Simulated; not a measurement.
Compare A (`CC1(Cl)C=C1`) with its isomer B (`CC=C=CCl`).

Calculated with an electronic-structure code (gas phase, PBE0-D4/def2-TZVP geometries, no zero-point term in ΔE). CBS: MP2 limit from def2 TZ/QZ plus the TZ coupled-cluster correction, frozen cores. DFT in def2-TZVPP. B3LYP here is the variant with VWN-RPA as its local correlation; programs differ in this.

**Question.** Which is lower in electronic energy at CCSD(T)/CBS, and by how much? (An estimate is asked.)

**Answer.** The calculation gave: B, by 13.4 kcal/mol.

**Question.** Give E(B) − E(A) in kcal/mol with B2PLYP, CCSD/def2-TZVPP, MP2/def2-TZVPP, HF/def2-TZVPP, PBE-D4, B3LYP-D4, r2SCAN-D4. (Best estimate.)

**Answer.** The program gave: B2PLYP -16.2, CCSD/def2-TZVPP -14.5, MP2/def2-TZVPP -10.8, HF/def2-TZVPP -16.9, PBE-D4 -14.8, B3LYP-D4 -17.5, r2SCAN-D4 -14.4. None reverses the order clearly.

Largest T1 diagnostic: 0.011.

From PBE to PBE0 (25 % exact exchange), in def2-TZVPP and without D4, E(B) − E(A) moves by +2.2 kcal/mol. In def2-TZVPP, CCSD(T) changes the Hartree–Fock value by +2.5 kcal/mol (the triples alone add +0.1 kcal/mol) and MP2 changes it by +6.2 kcal/mol.

Wall times of runs on species here (10 atoms): PBE-D4/def2-TZVPP single point (2 runs), 2.4 to 2.8 s each; PBE0-D4/def2-TZVP vibrational analysis, 2.4 min. They ran on 4 threads of AMD EPYC 7R43 or virtual AMD Turin. The hosts were shared, and the program was a development build.
